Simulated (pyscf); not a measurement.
## Routes from SiH₄ (SMILES [SiH4]) + SiH₃⁺ (SMILES [SiH3+])

Candidate steps break at most two bonds and form at most two. Each was searched with GFN2-xTB (tblite) first. Single points on ωB97X-D3(BJ)/def2-SVP structures (PySCF, gas phase). Energies: ωB97M-D3(BJ)/def2-TZVP, kJ/mol, from the separated reactants, singlet surface; ΔG‡ with ideal gas, 1 atm, RRHO with modes under 100 cm⁻¹ raised to 100, one conformer, R ln 2 for chiral ones without a mode under 150 cm⁻¹.

```csv
products,type,ΔE‡,ΔE,ΔG‡ 298 K,ΔG‡ 900 K,ν‡ (cm⁻¹)
SiH₃⁺ + SiH₄,hydride transfer by exchange of the bridging H,-103.8,0.0,–,–,637i
H₂Si⁺–SiH₃ + H₂,H₂ loss from the Si of SiH₄ with Si–Si bond formation,-6.8,-32.4,28.4,95.1,1314i
```

A dash marks a saddle under its separated products, where this table gives no free-energy barrier. Row 1: The adduct holds the two Si atoms together by a shared H, and at this saddle another H takes over the bridge. Handing over the H that already bridges doesn't need this saddle. On the reactant side the descent ends in an adduct with a H–Si contact, 170.7 kJ/mol under the separated species and 54.7 kJ/mol under the saddle at ωB97X-D3(BJ)/def2-TZVP. On the product side the descent ends in an adduct with a H–Si contact, 170.7 kJ/mol under the separated species and 54.7 kJ/mol under the saddle at ωB97X-D3(BJ)/def2-TZVP. Row 2: On the reactant side the descent ends in an adduct with a H–Si contact, 170.4 kJ/mol under the separated species and 147.7 kJ/mol under the saddle at ωB97X-D3(BJ)/def2-TZVP. On the product side the descent ends in a bound adduct, 59.0 kJ/mol under the separated species and 87.9 kJ/mol under the saddle at ωB97X-D3(BJ)/def2-TZVP. 

Plain bond fissions and candidates not yet searched are not listed, and one of them may be faster. Each barrier is that of the saddle found; lower ones may exist.
